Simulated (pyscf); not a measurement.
H₃Si–AsH–GeH₃ → H₃Ge–AsH₂ + SiH₂ [singlet], a 1,1-elimination (singlet surface; As–Si, H–Si broken, As–H formed). Single points on ωB97X-D3(BJ)/def2-SVP structures (PySCF, gas phase). Energies in eV from the reactant's lowest minimum found.

Small-basis levels: PySCF, no dispersion term, spherical d functions. AM1 to PM7: differences of heats of formation from MOPAC, which are fitted to 298 K values and so differ in kind from electronic energies by zero-point and thermal terms. Cost: rough CPU time at the saddle relative to B3LYP/6-31G*+LANL2DZ, from one job on a shared machine.

| level | barrier | reaction energy | cost |
|---|---|---|---|
| HF/STO-3G | 4.50 | +3.54 | 0.1 |
| SVWN5/6-31G*+LANL2DZ | 2.13 | +3.18 | 1 |
| PBE/6-31G*+LANL2DZ | 2.23 | +2.82 | 2 |
| B3LYP/STO-3G | 3.58 | +3.71 | 1 |
| B3LYP/LANL2DZ | 2.38 | +2.49 | 0.7 |
| PBE/def2-SVP | 2.12 | +2.80 | 3 |
| B3LYP/def2-SVP | 2.32 | +2.58 | 2 |
| PM6 | 1.87 | -2.48 | – |
| PM7 | 4.10 | +4.20 | – |
| ωB97M-D3(BJ)/def2-TZVP | 2.46 | +2.71 | – |

Against the last row the barrier runs from -0.59 (PM6) to +2.04 eV (HF/STO-3G). ωB97M-D3(BJ)/def2-TZVP has limits of its own. On the product side the descent ends in an adduct with a H–Si contact, 0.55 eV under the separated species and 0.12 eV under the saddle at ωB97X-D3(BJ)/def2-TZVP. At ωB97M-D3(BJ) the saddle lies under the separated products, which points to a path from their complex (located at ωB97X-D3(BJ) alone), and parting the products costs more than the saddle. What is counted as broken (H–Si) persists as a longer contact in the product adduct; parting that adduct is a step of its own. At ωB97X-D3(BJ)/def2-TZVP the barrier from the zero used here is 2.71 eV. One saddle was located; it need not be the lowest between these sides. In the def2 sets elements up to Kr have no core potential.
